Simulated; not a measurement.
System: rock-salt SrS. Method: r²SCAN (PAW).

Run with plane-wave cutoff 560 eV, 10×10×10 k mesh, Fermi–Dirac smearing 0.01 eV, scalar-relativistic PAW data made under PBE.

Pressure at four volumes; x = ln(V/27.583 Å³). One pressure is withheld.

```
V (Å³/atom)        x  P (GPa)
-----------  -------  -------
25.928       -0.0619        ?
26.480       -0.0408     2.33
27.583        0.0000     0.00
29.238        0.0583    -2.69
```

Pass a parabola P(x) through the three rows shown, estimate the bulk modulus and its pressure derivative near zero pressure, and predict the withheld pressure.

Slopes between the rows: (0.00 − (2.33))/(0.0000 − (-0.0408)) = -57.11 and (-2.69 − (0.00))/(0.0583 − (0.0000)) = -46.14 GPa. Their difference over the span 0.0991 is c = 10.97/0.0991 = 110.7 GPa, so P(x) = 2.33 + (-57.11)(x − (-0.0408)) + 110.7 (x − (-0.0408))(x − (0.0000)). At the middle row B = −dP/dx = −[-57.11 + 110.7 × 0.0408] = 52.6 GPa, and B′ = dB/dP = 2c/B = 4.2. At x = -0.0619 the parabola gives 3.68 GPa; the run gives 3.70 GPa. The Birch–Murnaghan fit to the energies at all volumes has B0 = 52.3 GPa and B′ = 4.3.

The program is a code for electronic structure.
